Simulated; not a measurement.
`C/N=C(\C)S` + NH₃ → `C/N=C(\C)N` + H₂S  (substitution at a C–S bond)

Program: an electronic-structure code. Geometries: PBE0-D4/def2-TZVP. ΔE: electronic, gas phase. CBS: MP2 limit from def2 TZ/QZ plus the TZ coupled-cluster correction, frozen cores. This one scheme is used for every species. Double bonds are as drawn, so ΔE can hold a change between cis and trans. Each species was taken in one conformer, which may not be the lowest.

| level | ΔE (kJ/mol) |
| --- | --- |
| HF/def2-QZVPP | -29.0 |
| MP2/def2-QZVPP | -7.3 |
| HF/CBS(def2) | -29.0 |
| MP2/CBS(def2) | -6.2 |

What does CCSD(T)/CBS give? (Best estimate.)

The program gave: -10.7 kJ/mol. The listed levels differ from it by -18.3, 3.4, -18.3, 4.5 kJ/mol.

Largest T1 diagnostic among the species: 0.012.

The D4 term adds +3.4 kJ/mol with B3LYP and +1.8 kJ/mol with PBE0; it sums over pairs of atoms, weighted by their polarisabilities, and B3LYP, whose exchange is more repulsive, gets the larger term. In def2-TZVPP, CCSD(T) changes the Hartree–Fock value by +15.7 kJ/mol (the triples alone add +3.5 kJ/mol) and MP2 changes it by +20.1 kJ/mol.

B3LYP here is the variant with VWN-RPA as its local correlation; programs differ in this.

CCSD(T)/CBS has its own doubt, a few kJ/mol and more with outer-core shells, so smaller differences from it don't rank the levels.

Wall-clock times of runs on species here (3 to 13 atoms): PBE0-D4/def2-TZVPP single point (4 runs), 0.25 to 3.1 s each; CCSD(T)/def2-TZVPP single point (4 runs), 0.3 s to 3.5 min each. They ran on 2 to 4 threads of AMD EPYC 7R13 or Arm Neoverse V1 (where recorded). Some hosts were shared, so the times are rough. The program was a development build.
